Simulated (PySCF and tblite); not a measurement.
Values are calculated unless marked as measured or tabulated.
C₅H₁₀O, numbered as in [CH2:1]=[CH:2][O:3][CH:4]([CH3:5])[CH3:6].

Level: PBE0-D3(BJ)/pcSseg-1 (IEF-PCM, chloroform)//GFN2-xTB, thermal terms from GFN2-xTB, symmetry numbers and mirror pairs counted. Conformers within 3 kcal/mol (GFN2-xTB free energy) were kept, 6 at most. GIAO shieldings: PBE0/pcSseg-1 (IEF-PCM, chloroform). Shifts are against TMS (¹H), TMS (¹³C) at the same level; of two unlike H on one atom, a is the less shielded. Run with PySCF (density fitting) and tblite.

List the conformer-averaged shifts at 298.15 K.

¹H: 6.66 (H2, 1H), 4.33 (H1a, 1H), 4.27 (H1b, 1H), 4.17 (H4, 1H), 1.27 (H5/H6, 6H) ppm. ¹³C: 160.3 (C2), 89.7 (C1), 74.3 (C4), 24.0 (C5/C6) ppm.

How do the conformers differ?

Torsions listed: C1–C2–O3–C4, C2–O3–C4–C5. Of a mirror pair one member is shown.
```json
{"conformer": "1", "shape": "0°, -80°", "weight %": "55.9"}
{"conformer": "2", "shape": "-170°, -160°", "weight %": "42.9"}
{"conformer": "3", "shape": "179°, 63°", "weight %": "1.3"}
```

```json
{"signal": "H1a", "1": "4.14", "2": "4.57", "3": "4.56", "average": "4.33"}
{"signal": "H1b", "1": "4.25", "2": "4.30", "3": "4.34", "average": "4.27"}
{"signal": "H2", "1": "6.72", "2": "6.59", "3": "6.86", "average": "6.66"}
{"signal": "H4", "1": "4.29", "2": "4.02", "3": "4.35", "average": "4.17"}
{"signal": "H5/H6", "1": "1.30", "2": "1.23", "3": "1.28", "average": "1.27"}
{"signal": "C1", "1": "87.3", "2": "92.7", "3": "93.0", "average": "89.7"}
{"signal": "C2", "1": "159.4", "2": "161.6", "3": "155.1", "average": "160.3"}
{"signal": "C4", "1": "71.1", "2": "78.4", "3": "74.2", "average": "74.3"}
{"signal": "C5/C6", "1": "23.0", "2": "25.2", "3": "23.3", "average": "24.0"}
```

Which signal moves most, for its nucleus, between 220 and 380 K through the change of populations alone?

C4: 73.9 ppm at 220 K, 74.1 ppm at 260 K, 74.3 ppm at 298.15 K, 74.4 ppm at 340 K, 74.5 ppm at 380 K.

Shifts are unscaled: against experiment ¹³C can be off by 15 ppm or more and ¹H by 0.8 ppm.

Timing: the run behind this (16 atoms in its input) took 2.4 min of wall time on one thread of Arm Neoverse V1. The host was shared with other jobs.
